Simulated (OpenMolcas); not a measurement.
# BH2ClO (SMILES OBCl) at B3LYP/6-31G(d) (Cartesian functions)

We compute an optimisation with harmonic vibrations of BH2ClO. 

The results are computed with OpenMolcas 26.06.

3 further runs of the same task are left out: 3 set aside as unsound or not needed.

## (1) The molecule

BH2ClO has 5 atoms, charge 0, and is taken as a singlet. As SMILES, `OBCl`. Geometry: relaxed at PBE0-D4/def2-TZVP. This is one conformer, not always the lowest. The run starts from this shape.

Bond lengths: O1–B2 1.340 Å, B2–Cl3 1.766 Å, O1–H4 0.963 Å, B2–H5 1.189 Å. Angles: O1–B2–Cl3 121.0°, O1–B2–H5 119.8°, Cl3–B2–H5 119.2°, B2–O1–H4 113.9°.

## (2) An optimisation with harmonic vibrations at B3LYP/6-31G(d) (Cartesian functions)

Contents of input.xyz:

```xyz
5

O     -0.863300    -0.618600    -0.002900
B      0.379000    -0.137200     0.137900
Cl     0.788600     1.496000    -0.395300
H     -1.477700     0.001200    -0.409700
H      1.223300    -0.815100     0.628600
```

Contents of run.input:

```
&GATEWAY
  BASLIB=$CurrDir
  COORD=input.xyz
  BASIS=6-31Gs
  GROUP=NoSym
>>> EXPORT MOLCAS_MAXITER=50
>>> Do While

&SEWARD

&SCF
  KSDFT=B3LYP
  PRORBITALS=0

&SLAPAF
>>> EndDo
>>> COPY $Project.Opt.xyz $CurrDir/final.xyz
>>> COPY $Project.slapaf.h5 $CurrDir/final.slapaf.h5

&MCKINLEY
```

The basis set 6-31G* is read from a file made from the Basis Set Exchange's data (not shown).

Command:

```sh
$ export MOLCAS_MEM=1860
$ pymolcas run.input > run.log
```

Log:

```text
--- Start Module: gateway ---
[...]
--- Stop Module: gateway /rc=_RC_ALL_IS_WELL_ ---
[...]
      Basis functions           53
[...]
       Convergence after  12 Iterations
[...]
::    Total KS-DFT energy                            -561.5612053678
[...]
 *              Molecular gradients               *
 **************************************************
  Irreducible representation: a
 ------------------------------------------------------------------------------------------
                              X                       Y                       Z
 ------------------------------------------------------------------------------------------
  O1               -7.71425669524817E-04    8.09629608912132E-03   -3.39057392870812E-03
  B2               -2.52160282026814E-03    4.80242905833173E-03   -2.55068450291507E-03
  CL3              -2.48521006046065E-03   -7.66854924887106E-03    2.35220427727700E-03
  H4                4.79529166906989E-03   -5.15533979828664E-03    3.30084408394193E-03
  H5                9.82946881165958E-04   -7.48361002753661E-05    2.88210070409578E-04
 ------------------------------------------------------------------------------------------
[...]
 Geometry is converged in   6 iterations to a Minimum Structure
*****************************************************************************************************************
*****************************************************************************************************************
++ Geometry section
********************************************************************************
  Geometrical information of the final structure
********************************************************************************
  NOTE: on convergence the final predicted structure will be printed here.
  This is not identical to the structure printed in the head of the output.
 *********************************************************
[...]
       Convergence after   6 Iterations
[...]
::    Total KS-DFT energy                            -561.5614394020
[...]
      Total spin, S                                     0.0000000000
[...]
      Total electronic charge=   32.000000
      Total            charge=   -0.000000
[...]
      Dipole Moment (debye):
      Origin of the operator (angstrom)=    0.2798    0.6313   -0.1906
                   X= -1.2894E+00               Y= -2.1178E-03               Z= -3.4163E-01           Total=  1.3338E+00
      Quadrupole Moment (debye*angstrom):
[...]
--- Start Module: alaska ---
--- Stop Module: alaska /rc=_RC_ALL_IS_WELL_ ---
[...]
--- Start Module: slapaf ---
[...]
     Frequency:       386.13    646.27    731.15    873.72   1029.19   1169.91
[...]
     Frequency:      1366.20   2742.56   3743.39
[...]
        Frequency:         1169.91 cm-1
      ---------------------------------
[...]
        Frequency:         1366.20 cm-1
      ---------------------------------
[...]
        Frequency:         2742.56 cm-1
      ---------------------------------
[...]
        Frequency:         3743.39 cm-1
      ---------------------------------
[...]
--- Stop Module: slapaf /rc=_RC_ALL_IS_WELL_ ---
[...]
```

Wall time 2.7 min (1 thread of AMD EPYC 7R43 (Zen 3), shared host); peak memory 0.39 GiB.

## (3) Results

Level: B3LYP/6-31G* (Cartesian functions).

| quantity | value |
| --- | --- |
| total energy | -561.56144 Eh |
| dipole moment | 1.33 D |
| HOMO energy | -8.72 eV |
| LUMO energy | -0.27 eV |
| HOMO–LUMO gap | 8.45 eV |
| lowest harmonic wavenumber | 386 cm⁻¹ |
| highest harmonic wavenumber | 3743 cm⁻¹ |
| zero-point energy | 75.9 kJ/mol |
| ideal-gas entropy at 298.15 K and 1 atm (symmetry number 1 as used) | 63.2 cal/(mol K) |

At the final geometry: Bond lengths: O1–B2 1.344 Å, B2–Cl3 1.785 Å, O1–H4 0.971 Å, B2–H5 1.187 Å. Angles: O1–B2–Cl3 121.3°, O1–B2–H5 119.6°, Cl3–B2–H5 119.1°, B2–O1–H4 113.4°. All 9 modes are real, so the shape is a minimum at this level. Mulliken charges run from -0.48 on O1 to +0.42 on H4; they depend strongly on the basis.
